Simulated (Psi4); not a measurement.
# CH4O (methanol) at OMP2/def2-TZVP (density fitting for correlation)

Aim: the energy change on altering one bond length of CH4O (methanol) at OMP2/def2-TZVP (density fitting for correlation), from 2 runs. 

The results are computed with Psi4 1.11.

2 further runs of the same task are left out: 2 set aside as unsound or not needed.

## Step 1: Starting point

The species is CH4O (6 atoms), meant as a singlet with charge 0. As SMILES, `CO`. The coordinates come from a PBE0-D4/def2-TZVP relaxation.

Bond lengths: C1–O2 1.409 Å, C1–H3 1.090 Å, C1–H4 1.097 Å, C1–H5 1.097 Å, O2–H6 0.959 Å. Angles: C1–O2–H6 108.5°, O2–C1–H3 107.0°, O2–C1–H4 112.4°, O2–C1–H5 112.4°, H3–C1–H4 108.1°, H3–C1–H5 108.1°, H4–C1–H5 108.6°.

## Step 2: The energy at OMP2/def2-TZVP (density fitting for correlation)

The input, run_ase.py:

```python
import numpy as np
from ase.calculators.psi4 import Psi4
from ase import Atoms

mol = Atoms(['C', 'O', 'H', 'H', 'H', 'H'], positions=[
    [-0.088400, -0.207400, -0.275700],
    [-0.165000, 0.316500, 1.030100],
    [-0.864700, -0.968400, -0.360900],
    [0.878800, -0.683600, -0.479200],
    [-0.272700, 0.554400, -1.043400],
    [0.512100, 0.988500, 1.129100],
])
calc = Psi4(atoms=mol, method='omp2', basis='def2-TZVP', memory='1600MB', num_threads=1, charge=0, multiplicity=1, label='calc')
calc.psi4.set_options({'puream': True, 'e_convergence': 1e-09, 'd_convergence': 1e-08, 'scf_type': 'pk', 'num_frozen_docc': 2})
mol.calc = calc

print(f'energy: {mol.get_potential_energy():.6f} eV')
```

On the command line:

```
python run_ase.py
```

calc.dat, shortened:

```text
[...]
  Running in c1 symmetry.
[...]
  Nuclear repulsion =   40.458002606553038
[...]
  Multiplicity = 1
[...]
  Nalpha       = 9
  Nbeta        = 9
[...]
    Number of basis functions: 86
[...]
   @RHF iter   1:  -115.01380717077932   -5.82943e-01   4.72172e-03 ADIIS/DIIS
[...]
   @RHF iter  11:  -115.09238475667286   -1.81899e-12   2.86958e-09 DIIS
[...]
    Orbital Energies [Eh]
    ---------------------
    Doubly Occupied:
       1A    -20.554388     2A    -11.269673     3A     -1.359477
       4A     -0.923529     5A     -0.692342     6A     -0.620024
       7A     -0.595085     8A     -0.501096     9A     -0.449529
[...]
  @RHF Final Energy:  -115.09238475667286
   => Energetics <=
    Nuclear Repulsion Energy =             40.4580026065530376
    One-Electron Energy =                -237.1704891287616874
    Two-Electron Energy =                  81.6201017655357930
    Total Energy =                       -115.0923847566728568
[...]
 Multipole Moments:
 ------------------------------------------------------------------------------------
     Multipole            Electronic (a.u.)      Nuclear  (a.u.)        Total (a.u.)
 ------------------------------------------------------------------------------------
 L = 1.  Multiply by 2.5417464519 to convert [e a0] to [Debye]
 Dipole X            :         -0.1694724            0.6406786            0.4712063
 Dipole Y            :          0.6018226           -0.3895885            0.2122341
 Dipole Z            :          1.6654466           -2.1569239           -0.4914773
 Magnitude           :                                                    0.7131820
[...]
	Warning: cc_lambda option is changed to TRUE
	For this residual convergence, default PCG convergence is:     1.00e-07
[...]
	DF-MP2 Total Energy (a.u.)         :  -115.50733512027126
[...]
	DF-MP2 Total Energy (a.u.)         :  -115.51120479278492
[...]
	DF-OMP2 Total Energy (a.u.)        :  -115.51120479278588
[...]
```

The script printed:

```text
energy: -3143.219984 eV
```

Wall time 6.9 s (1 thread of Intel Xeon Platinum 8559C (Emerald Rapids), shared host); peak memory 0.31 GiB.

## Step 3: The distorted shape

The input, ch4o.py:

```python
import psi4

psi4.set_memory(1600000000)
psi4.set_num_threads(1)
psi4.core.set_output_file('run.log', False)

m = psi4.geometry("""
0 1
C     -0.291520    -0.408990    -0.305399
O     -0.368120     0.114910     1.000401
H     -1.067820    -1.169990    -0.390599
H      0.675680    -0.885190    -0.508899
H     -0.475820     0.352810    -1.073099
H      0.512100     0.988500     1.129100
symmetry c1
no_reorient
no_com
""")

psi4.set_options({
    'puream': True,
    'e_convergence': 1e-09,
    'd_convergence': 1e-08,
    'scf_type': 'pk',
    'num_frozen_docc': 2,
})

e = psi4.energy("omp2/def2-TZVP", molecule=m)
print(f'omp2/def2-TZVP energy: {e:.10f} Eh')
```

On the command line:

```
python ch4o.py
```

run.log, shortened:

```text
[...]
  Running in c1 symmetry.
[...]
  Nuclear repulsion =   39.232308465703966
[...]
  Multiplicity = 1
[...]
  Nalpha       = 9
  Nbeta        = 9
[...]
    Number of basis functions: 86
[...]
   @RHF iter   1:  -114.93796471368205   -7.00814e-01   4.91488e-03 DIIS/ADIIS
[...]
   @RHF iter  12:  -115.03700164478042   -1.05160e-12   2.31337e-09 DIIS
[...]
    Orbital Energies [Eh]
    ---------------------
    Doubly Occupied:
       1A    -20.576599     2A    -11.267894     3A     -1.318424
       4A     -0.904194     5A     -0.641337     6A     -0.616610
       7A     -0.587276     8A     -0.477009     9A     -0.444943
[...]
  @RHF Final Energy:  -115.03700164478042
   => Energetics <=
    Nuclear Repulsion Energy =             39.2323084657039658
    One-Electron Energy =                -234.8700458050512907
    Two-Electron Energy =                  80.6007356945669073
    Total Energy =                       -115.0370016447804176
[...]
 Multipole Moments:
 ------------------------------------------------------------------------------------
     Multipole            Electronic (a.u.)      Nuclear  (a.u.)        Total (a.u.)
 ------------------------------------------------------------------------------------
 L = 1.  Multiply by 2.5417464519 to convert [e a0] to [Debye]
 Dipole X            :         10.0609405           -9.5430035            0.5179369
 Dipole Y            :          4.5079303           -4.2491059            0.2588244
 Dipole Z            :        -10.5512547           10.0671701           -0.4840846
 Magnitude           :                                                    0.7547097
[...]
	Warning: cc_lambda option is changed to TRUE
	For this residual convergence, default PCG convergence is:     1.00e-07
[...]
	DF-MP2 Total Energy (a.u.)         :  -115.46470729682676
[...]
	DF-MP2 Total Energy (a.u.)         :  -115.46999362183007
[...]
	DF-OMP2 Total Energy (a.u.)        :  -115.46999362182997
[...]
```

The script printed:

```text
omp2/def2-TZVP energy: -115.4699936218 Eh
```

Wall time 5.4 s (1 thread of Intel Xeon Platinum 8559C (Emerald Rapids), shared host); peak memory 0.29 GiB.

## Step 4: Outcome

At OMP2/def2-TZVP (density fitting for correlation), 2 core orbitals frozen:

| quantity | value |
| --- | --- |
| first shape: total energy | -115.51120 Eh |
| first shape: HOMO energy (Hartree–Fock orbitals) | -12.23 eV |
| first shape: LUMO energy (Hartree–Fock orbitals) | 3.74 eV |
| first shape: HOMO–LUMO gap (Hartree–Fock orbitals) | 15.97 eV |
| first shape: correlation energy (2 core orbitals frozen) | -418.8 mEh |
| distorted shape: total energy | -115.46999 Eh |
| distorted shape: HOMO energy (Hartree–Fock orbitals) | -12.11 eV |
| distorted shape: LUMO energy (Hartree–Fock orbitals) | 2.84 eV |
| distorted shape: HOMO–LUMO gap (Hartree–Fock orbitals) | 14.94 eV |
| distorted shape: correlation energy (2 core orbitals frozen) | -433.0 mEh |
| energy change with the O2–H6 bond stretched from 0.959 to 1.247 Å | 1.121 eV |

**Reading.** With the O2–H6 bond stretched from 0.959 to 1.247 Å the energy rises by 1.12 eV (108 kJ/mol). The first shape isn't relaxed at this level, so the change isn't measured from a minimum.
